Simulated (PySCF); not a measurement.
Species: C4H6F2.
Atom-mapped SMILES: `[F:1][C@@H:2]1[CH2:3][CH2:4][C@@H:5]1[F:6]` (hydrogens: H7 on C2; H8, H9 on C3; H10, H11 on C4; H12 on C5)

Method: PBE0-D3(BJ)/def2-SVP geometry optimisation, gas phase in PySCF 2.14.0; density fitting, grid level 1; the optimiser is geomeTRIC in internal coordinates, started from a GFN2-xTB structure with every atom displaced at random (about 0.01 Å).

At the end of the run (lengths in Å): C4–C5 1.534, C3–H9 1.099, C4–H11 1.100, C4–H10 1.098, F1–C2 1.357, C5–H12 1.102, C2–H7 1.104, C2–C3–C4 86.9°, F1–C2–C3 118.6°, C2–C5–F6 110.2°, C2–C5–C4 87.1°, F1–C2–C3–C4 -143°, C2–C3–C4–C5 22°, C3–C4–C5–F6 89°, H10–C4–C5–F6 -31°, H12–C5–C2–F1 -93°.

Question: These geometries were met on the way; a selection of coordinates is given. Order them by energy above the end point, lowest first.
A. C4–C5 1.539, C3–H9 1.104, C4–H11 1.102, C4–H10 1.101, F1–C2 1.356, C5–H12 1.106, C2–H7 1.108, C2–C3–C4 88.8°, F1–C2–C3 117.4°, C2–C5–F6 110.8°, C2–C5–C4 88.3°, F1–C2–C3–C4 -133°, C2–C3–C4–C5 14°, C3–C4–C5–F6 98°, H10–C4–C5–F6 -21°, H12–C5–C2–F1 -105°
B. C4–C5 1.532, C3–H9 1.096, C4–H11 1.098, C4–H10 1.098, F1–C2 1.358, C5–H12 1.100, C2–H7 1.102, C2–C3–C4 86.7°, F1–C2–C3 118.4°, C2–C5–F6 110.4°, C2–C5–C4 87.3°, F1–C2–C3–C4 -143°, C2–C3–C4–C5 22°, C3–C4–C5–F6 89°, H10–C4–C5–F6 -30°, H12–C5–C2–F1 -93°
C. C4–C5 1.530, C3–H9 1.095, C4–H11 1.097, C4–H10 1.097, F1–C2 1.361, C5–H12 1.099, C2–H7 1.100, C2–C3–C4 87.4°, F1–C2–C3 117.0°, C2–C5–F6 111.1°, C2–C5–C4 88.0°, F1–C2–C3–C4 -138°, C2–C3–C4–C5 18°, C3–C4–C5–F6 94°, H10–C4–C5–F6 -25°, H12–C5–C2–F1 -99°
D. C4–C5 1.571, C3–H9 1.068, C4–H11 1.072, C4–H10 1.077, F1–C2 1.378, C5–H12 1.082, C2–H7 1.085, C2–C3–C4 91.7°, F1–C2–C3 114.5°, C2–C5–F6 113.7°, C2–C5–C4 89.5°, F1–C2–C3–C4 -128°, C2–C3–C4–C5 8°, C3–C4–C5–F6 108°, H10–C4–C5–F6 -11°, H12–C5–C2–F1 -113°

Answer: B (0.002 eV), C (0.015 eV), A (0.038 eV), D (0.186 eV).

```json
{"step": "6", "E above end (eV)": "0.002", "rms distance from the end, all atoms (Å)": "0.009", "largest force (eV/Å)": "0.239", "rms shift of all bonds from the end (Å)": "0.002"}
{"step": "4", "E above end (eV)": "0.015", "rms distance from the end, all atoms (Å)": "0.088", "largest force (eV/Å)": "0.364", "rms shift of all bonds from the end (Å)": "0.003"}
{"step": "1", "E above end (eV)": "0.038", "rms distance from the end, all atoms (Å)": "0.174", "largest force (eV/Å)": "0.374", "rms shift of all bonds from the end (Å)": "0.005"}
{"step": "0", "E above end (eV)": "0.186", "rms distance from the end, all atoms (Å)": "0.275", "largest force (eV/Å)": "2.147", "rms shift of all bonds from the end (Å)": "0.021"}
```

Rows stand in the order of the answer.

Timing: the PBE0-D3(BJ)/def2-SVP geometry optimisation behind this (12 atoms in its input) took 29 s of wall time on one thread of Intel Xeon 6975P-C, with a peak memory of 0.49 GiB. The host was shared with other jobs.
